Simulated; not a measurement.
Stretching the S1–O2 bond in SO (multiplicity 3 held). Energies count from the point at 1.490 Å.


U- levels take the lowest unrestricted solution at each point, which mixes spins at long bonds.

Correlated levels freeze the cores.

Run with an electronic-structure code (Gaussian orbitals). Values without a source in brackets are computed.

Q: One of these levels gives 302.2 kJ/mol for the energy at R = 5.960 Å. Which one is it?
A) U-HF/6-31G
B) U-CCSD(T)/6-31G
C) U-MP2/6-31G
D) U-SCS-MP2/6-31G

A: C, U-MP2/6-31G. The others give 23.8 (U-HF/6-31G), 264.9 (U-SCS-MP2/6-31G), 210.1 (U-CCSD(T)/6-31G)

Doubts at one or more of the structures used: a spin-contaminated determinant (U-HF/6-31G, U-MP2/6-31G, U-SCS-MP2/6-31G, U-CCSD(T)/6-31G); other coupled-cluster roots lie near (U-CCSD(T)/6-31G).

The program is a code for electronic structure.
